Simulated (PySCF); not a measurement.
**SiH2F2 (SMILES F[SiH2]F): levels of theory compared**

We compute a comparison of 6 runs (HF/3-21G, B3LYP/aug-cc-pVDZ, BHLYP/aug-cc-pVDZ, CAM-B3LYP/aug-cc-pVDZ, M06-2X/aug-cc-pVDZ, revPBE/aug-cc-pVDZ) of SiH2F2. Input form: a Python script.

Program for the calculation: PySCF 2.14.0.

1 further run of the same task is left out (set aside as unsound or not needed).

## (1) Starting point

SiH2F2 has 5 atoms, charge 0, and is taken as a singlet. As SMILES, `F[SiH2]F`. The shape is that of a PBE0-D4/def2-TZVP optimisation.

Bond lengths: F1–Si2 1.586 Å, Si2–F3 1.586 Å, Si2–H4 1.474 Å, Si2–H5 1.474 Å. Angles: F1–Si2–F3 108.0°, F1–Si2–H4 108.5°, F1–Si2–H5 108.5°, F3–Si2–H4 108.5°, F3–Si2–H5 108.5°, H4–Si2–H5 114.6°.

## (2) The energy at HF/3-21G (run 1)

The input, input.py:

```python
from pyscf import gto

mol = gto.Mole()
mol.atom = '''
F     -2.039033     1.017051     1.853292
Si    -0.009864    -0.001020    -0.102215
F      2.357679    -0.983773     1.449250
H     -1.115827    -2.151907    -1.485892
H      0.807045     2.119668    -1.714454
'''
mol.verbose = 3
mol.max_memory = 1860
mol.unit = 'bohr'
mol.basis = '3-21g'
mol.build()

mf = mol.RHF()
mf.conv_tol = 1e-10
mf.kernel()
if not mf.converged:
    mf = mf.newton().run(mf.mo_coeff, mf.mo_occ)

etot = mf.e_tot
print('E = %.10f Eh' % etot)
```

On the command line:

```console
OMP_NUM_THREADS=1 python input.py
```

What it wrote:

```text
converged SCF energy = -486.471178321289
E = -486.4711783213 Eh
```

It took 0.56 s on 1 thread of Arm Neoverse V2, shared host; peak memory 0.12 GiB.

## (3) A single-point energy at B3LYP/aug-cc-pVDZ (run 2)

The input, calc.py:

```python
from pyscf import gto, dft

mol = gto.Mole()
mol.atom = '''
F   -1.079010   0.538200   0.980720
Si  -0.005220  -0.000540  -0.054090
F    1.247630  -0.520590   0.766910
H   -0.590470  -1.138740  -0.786300
H    0.427070   1.121680  -0.907250
'''
mol.basis = 'aug-cc-pvdz'
mol.verbose = 3
mol.charge = 0
mol.max_memory = 1860
mol.build()

ks = dft.RKS(mol, xc='b3lyp')
ks.grids.level = 5
ks.conv_tol = 1e-10
ks.kernel()
if not ks.converged:
    ks = ks.newton().run(ks.mo_coeff, ks.mo_occ)

e_final = ks.e_tot
print(f'total energy: {e_final:.8f} hartree')
```

On the command line:

```console
OMP_NUM_THREADS=1 python calc.py
```

What it wrote:

```text
converged SCF energy = -490.530783428085
total energy: -490.53078343 hartree
```

Wall time 9.3 s (1 thread of Arm Neoverse V2, shared host); peak memory 0.45 GiB.

Runs 3 to 5 aren't shown in full; the table further down has their settings and results.

## (4) A single-point energy at revPBE/aug-cc-pVDZ (run 6)

The input, job.py:

```python
from pyscf import gto, dft

molecule = gto.M(
    atom='''
F     -1.079010     0.538200     0.980720
Si    -0.005220    -0.000540    -0.054090
F      1.247630    -0.520590     0.766910
H     -0.590470    -1.138740    -0.786300
H      0.427070     1.121680    -0.907250
''',
    verbose=3,
    spin=0,
    max_memory=1860,
    basis='aug-cc-pvdz',
)

myscf = dft.RKS(molecule, xc='revpbe')
myscf.grids.level = 5
myscf.conv_tol = 1e-10
myscf.kernel()
if not myscf.converged:
    myscf = myscf.newton().run(myscf.mo_coeff, myscf.mo_occ)

energy = myscf.e_tot
print('Final energy', energy)
```

On the command line:

```console
OMP_NUM_THREADS=1 python job.py
```

What it wrote:

```text
converged SCF energy = -490.37273486471
Final energy -490.3727348647103
```

Run time: 9.6 s. Hardware: 1 thread of Arm Neoverse V2, shared host; peak memory 0.44 GiB.

## (5) All runs side by side

| run | level | integration grid | energy (Eh) | dipole moment (D) | HOMO energy (eV) | LUMO energy (eV) | wall time |
| --- | --- | --- | --- | --- | --- | --- | --- |
| 1 | HF/3-21G | – | -486.471178 | 2.15 | -13.61 | 4.76 | 0.56 s |
| 2 | B3LYP/aug-cc-pVDZ | 5 | -490.530783 | 1.58 | -9.71 | -0.37 | 9.3 s |
| 3 | BHLYP/aug-cc-pVDZ | 5 | -490.442895 | 1.70 | -11.37 | 0.37 | 9 s |
| 4 | CAM-B3LYP/aug-cc-pVDZ | 5 | -490.472177 | 1.63 | -11.37 | 0.49 | 15 s |
| 5 | M06-2X/aug-cc-pVDZ | 5 | -490.421520 | 1.61 | -11.25 | 0.14 | 18 s |
| 6 | revPBE/aug-cc-pVDZ | 5 | -490.372735 | 1.44 | -8.37 | -0.78 | 9.6 s |

## (6) Results

| quantity | value |
| --- | --- |
| run 6: total energy | -490.37273 Eh |
| run 6: dipole moment | 1.44 D |
| run 6: HOMO energy | -8.37 eV |
| run 6: LUMO energy | -0.78 eV |
| run 6: HOMO–LUMO gap | 7.59 eV |

**Reading.** The dipole moment (its size) runs from 1.44 D (revPBE/aug-cc-pVDZ) to 2.15 D (HF/3-21G). The two ends differ in method and basis. The HOMO–LUMO gap runs from 7.59 eV (revPBE/aug-cc-pVDZ) to 18.37 eV (HF/3-21G). Totals of different functionals can't be ranked against each other. All runs together took 62 s, the longest 18 s.
